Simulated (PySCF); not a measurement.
A molecule has these computed properties:

```
Quantity                                                                                              Result
------------------------------------------------------------------------------------------------  ----------
mean static polarisability (r2SCAN/def2-TZVPD, PySCF; gas phase, geometry B3LYP-D3(BJ)/def2-SVP)  19.6 bohr³
orbital gap (PBE/def2-TZVPD, PySCF; gas phase, geometry B3LYP-D3(BJ)/def2-SVP)                      10.25 eV
orbital gap (r2SCAN/def2-TZVPD, PySCF; gas phase, geometry B3LYP-D3(BJ)/def2-SVP)                   11.54 eV
mean static polarisability (PBE/def2-TZVPD, PySCF; gas phase, geometry B3LYP-D3(BJ)/def2-SVP)     20.6 bohr³
highest occupied level (r2SCAN/def2-TZVPD, PySCF; gas phase, geometry B3LYP-D3(BJ)/def2-SVP)       -10.96 eV
dipole moment (r2SCAN/def2-TZVPD, PySCF; gas phase, geometry B3LYP-D3(BJ)/def2-SVP)                   0.00 D
highest occupied level (PBE/def2-TZVPD, PySCF; gas phase, geometry B3LYP-D3(BJ)/def2-SVP)          -10.41 eV
```

Task: Identify it.
A. CH6OZr (SMILES C[O][ZrH3])
B. H2FIn (SMILES [F][InH2])
C. CF4 (SMILES FC(F)(F)F)
D. HAlClF (SMILES [F][AlH][Cl])

Result: C, CF4 (SMILES FC(F)(F)F). The others differ: CH6OZr (SMILES C[O][ZrH3]) has orbital gap 3.97 eV (PBE/def2-TZVPD, PySCF) and highest occupied level -6.57 eV (PBE/def2-TZVPD, PySCF); H2FIn (SMILES [F][InH2]) has dipole moment 3.10 D (r2SCAN/def2-TZVPD, PySCF; gas phase, geometry r2SCAN-D4/def2-TZVP) and orbital gap 5.43 eV (r2SCAN/def2-TZVPD, PySCF; gas phase, geometry r2SCAN-D4/def2-TZVP); HAlClF (SMILES [F][AlH][Cl]) has mean static polarisability 41.2 bohr³ (PBE/def2-TZVPD, PySCF; gas phase, geometry PBE-D3(BJ)/def2-TZVP) and orbital gap 6.07 eV (PBE/def2-TZVPD, PySCF; gas phase, geometry PBE-D3(BJ)/def2-TZVP).
